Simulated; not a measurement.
Molecular dynamics of AlFH2

input.yaml

```yaml
crystal:
  periodic: [false, false, false]
  atoms:
    - { symbol: Al, position_ang: [0.250749, 0.0, -0.495448] }
    - { symbol: F, position_ang: [0.990182, 0.0, 1.352953] }
    - { symbol: H, position_ang: [1.745554, 0.0, 0.443556] }
    - { symbol: H, position_ang: [-1.374382, 0.0, -0.37026] }
basis:
  gaussian: { orbitals: def2-TZVP }
hamiltonian:
  xc: pbe
  dispersion: d4
md:
  timestep: 0.5
  n_steps: 200
  ensemble: nve
  temperature: 100.0
  initial_velocities: maxwell_boltzmann
  seed: 8811
```

Command:

```bash
$ dft run input.yaml --threads 1 --pin off --max-ram 2048MiB --backend cpu --events-out ev --progress --plain --runs-dir out
```

It starts at the highest image of a converged band. Of that band: Neighbouring images differ by up to 1.3 eV, so the band resolves the path poorly. A vibrational analysis at the climbing image gives one clearly imaginary mode, 996i cm⁻¹: a first-order saddle point.

Output, in part (step lines, the closing report, with atoms numbered from 0):

```
md step     0: t =     0.00 fs  T =   100.0 K  F+E_penalty+E_count = -9339.76953699 eV  E_kin = 0.025852 eV  conserved = -9339.74368499 eV  (26 SCF iters)
md step     1: t =     0.50 fs  T =    98.8 K  F+E_penalty+E_count = -9339.76921672 eV  E_kin = 0.025534 eV  conserved = -9339.74368241 eV  (30 SCF iters)
md step     2: t =     1.00 fs  T =    94.6 K  F+E_penalty+E_count = -9339.76812539 eV  E_kin = 0.024450 eV  conserved = -9339.74367523 eV  (30 SCF iters)
md step     3: t =     1.50 fs  T =    87.8 K  F+E_penalty+E_count = -9339.76637379 eV  E_kin = 0.022709 eV  conserved = -9339.74366431 eV  (30 SCF iters)
md step     4: t =     2.00 fs  T =    79.2 K  F+E_penalty+E_count = -9339.76413328 eV  E_kin = 0.020483 eV  conserved = -9339.74365067 eV  (30 SCF iters)
md step     5: t =     2.50 fs  T =    69.6 K  F+E_penalty+E_count = -9339.76161898 eV  E_kin = 0.017983 eV  conserved = -9339.74363559 eV  (30 SCF iters)
md step     6: t =     3.00 fs  T =    59.8 K  F+E_penalty+E_count = -9339.75906979 eV  E_kin = 0.015449 eV  conserved = -9339.74362036 eV  (30 SCF iters)
md step     7: t =     3.50 fs  T =    50.8 K  F+E_penalty+E_count = -9339.75672752 eV  E_kin = 0.013121 eV  conserved = -9339.74360625 eV  (23 SCF iters)
[... lines left out ...]
Total energy: -9339.86935862 eV, -343.2338681385 hartree
Atom 0 at     0.036903    -0.004007    -0.982421 Å, force    -0.122451    -0.016099     0.157041 eV/Å
Atom 1 at     1.278046     0.018912     1.960681 Å, force     1.358336    -0.298825     0.056564 eV/Å
Atom 2 at     2.220247    -0.173536     2.027554 Å, force    -1.433367     0.299882    -0.160632 eV/Å
Atom 3 at    -1.550536    -0.075644    -0.373466 Å, force     0.197481     0.015042    -0.052973 eV/Å
Dipole moment:     0.458064    -0.069014     0.125344 e Å
```

The steps, from the saved trajectory:

```
time (fs)  T (K)  potential energy less start (eV)  conserved less start (meV/atom)
      0.0    100                             0.000                             0.00
      3.0     60                             0.010                             0.02
      6.0     42                             0.015                             0.03
      9.0    113                            -0.003                             0.01
     12.0    157                            -0.015                             0.00
     15.0    167                            -0.017                             0.03
     18.0    367                            -0.069                            -0.01
     21.0    487                            -0.100                             0.00
     24.0    612                            -0.132                             0.00
     27.0    685                            -0.151                             0.04
     30.0    824                            -0.187                            -0.09
     33.0    795                            -0.180                             0.04
     36.0    854                            -0.195                             0.01
     39.0    940                            -0.218                            -0.11
     42.0    878                            -0.201                             0.02
     45.0    844                            -0.192                             0.06
     48.0    872                            -0.200                            -0.09
     51.0    796                            -0.180                            -0.02
     54.0    695                            -0.153                             0.10
     57.0    712                            -0.158                            -0.03
     60.0    720                            -0.161                            -0.09
     63.0    636                            -0.138                             0.07
     66.0    633                            -0.138                             0.04
     69.0    705                            -0.157                            -0.13
     72.0    658                            -0.144                            -0.03
     75.0    598                            -0.128                             0.08
     78.0    662                            -0.146                            -0.10
     81.0    665                            -0.146                            -0.11
     84.0    572                            -0.122                             0.07
     87.0    586                            -0.126                            -0.01
     90.0    628                            -0.137                            -0.13
     93.0    552                            -0.117                             0.02
     96.0    503                            -0.104                             0.09
     99.0    551                            -0.117                            -0.07
```

The run went to its last step. The conserved energy stayed within 0.13 meV per atom of its start (net change 0.058 meV per atom), so the integration is sound. The system heated up, since it started high on the potential surface and ran downhill. A run of 0.1 ps of so small a system gives no equilibrium averages. The orbitals stay closed-shell, which can raise the energy where a bond breaks towards radicals; this wasn't checked here.

The step under study would form F2–H3 and break Al1–F2, Al1–H3. These pairs go: F2–H3 1.18 → 0.96 Å, Al1–F2 1.99 → 3.19 Å, Al1–H3 1.77 → 3.72 Å. In the last frame they stand as after the step (other bonds may differ from the relaxed reactants and products). It ends as AlH + FH. Pairs count as bonded within 1.25 times the sum of covalent radii (0.12 Å more for H–H).

Last frame:

```xyz
4
Properties=species:S:1:pos:R:3
Al 0.037 -0.004 -0.982
F 1.278 0.019 1.961
H 2.220 -0.173 2.028
H -1.550 -0.076 -0.373
```

The run took 3.4 min on 1 thread of Arm Neoverse V1 (shared host), peak memory 0.1 GiB.
